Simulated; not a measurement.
Input:

Input:
```yaml
crystal:
  periodic: [false, false, false]
  atoms:
    - {symbol: O, position_ang: [0.06462128, 0.00157913, 0.02700513]}
    - {symbol: H, position_ang: [0.00178962, 0.80279151, -0.53584283]}
    - {symbol: H, position_ang: [0.01908461, -0.83637053, -0.48137831]}
    - {symbol: H, position_ang: [-0.53784446, 0.02094599, 0.80118010]}
basis:
  gaussian:
    orbitals: def2-TZVPP
total_charge: 1
magnetization: {spin_polarized: false}
correlation: {method: ccsd_t, electrons: outside_noble_gas}
```

### Question
Which total energy does the run end on?

### Answer
-76.61361 Eh (CCSD(T)/def2-TZVPP). The basis has 73 functions.
